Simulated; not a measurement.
The input, for the program:

```yaml
crystal:
  periodic: [false, false, false]
  atoms:
    - {symbol: Ti, position_ang: [0.000000, 0.000000, 0.000000]}
    - {symbol: H, position_ang: [0.260951, 0.293926, -1.936328]}
    - {symbol: H, position_ang: [0.260948, -0.293929, 1.936328]}
    - {symbol: H, position_ang: [-0.260951, -0.293926, -1.936328]}
    - {symbol: H, position_ang: [-0.260948, 0.293929, 1.936328]}
basis:
  gaussian: {orbitals: def2-SVP}
magnetization: {spin_polarized: false, initial_magnetization: 2}
correlation: {method: ccsdtq, electrons: outside_noble_gas}
```

```sh
$ dft run in.yaml --threads 2 --pin off --events-out ev --progress --plain --max-ram 23808MiB --backend cuda --devices 0, --max-vram 18GiB
```

Roughly how long does this take on 2 threads of AMD EPYC 7R13 with a shared H100 80 GB, shared host, and how much host memory?

2.7 min wall and 1.1 GiB.

```
1000 factors; integrals over basis functions are off by at most 1.3e-7 eV
mean field evaluation 1: about -23138.5507 eV, gradient 1.6e1 eV
mean field evaluation 2: about -23138.6464 eV, gradient 1.6e1 eV
mean field evaluation 4: about -23141.5148 eV, gradient 5.5e0 eV
mean field evaluation 8: about -23141.9417 eV, gradient 9.5e-1 eV
mean field evaluation 16: about -23141.9730 eV, gradient 2.5e-6 eV
mean field evaluation 32: about -23142.1252 eV, gradient 2.1e-3 eV
mean field evaluation 64: about -23142.1252 eV, gradient 1.1e-3 eV
mean field evaluation 96: about -23142.1252 eV, gradient 3.3e-8 eV
mean field evaluation 128: about -23141.9730 eV, gradient 6.1e-4 eV
mean field evaluation 160: about -23140.9028 eV, gradient 1.6e-3 eV
...
cycle  15  -4.24956994 eV  change   -3.1e-8 eV  update   1.1e-6
cycle  16  -4.24956999 eV  change   -4.8e-8 eV  update   1.1e-6
cycle  17  -4.24957001 eV  change   -2.6e-8 eV  update   1.1e-6
cycle  18  -4.24956998 eV  change    3.9e-8 eV  update   1.1e-6
cycle  19  -4.24957004 eV  change   -6.2e-8 eV  update   1.1e-6
cycle  20  -4.24957014 eV  change   -1.0e-7 eV  update   1.1e-6
cycle  21  -4.24957013 eV  change    7.2e-9 eV  update   1.1e-6
cycle  22  -4.24956990 eV  change    2.3e-7 eV  update   1.1e-6
cycle  23  -4.24956935 eV  change    5.4e-7 eV  update   1.0e-6
cycle  24  -4.24956901 eV  change    3.4e-7 eV  update   9.9e-7
Total energy: -23146.22257488 eV, -850.6079905538 hartree
```
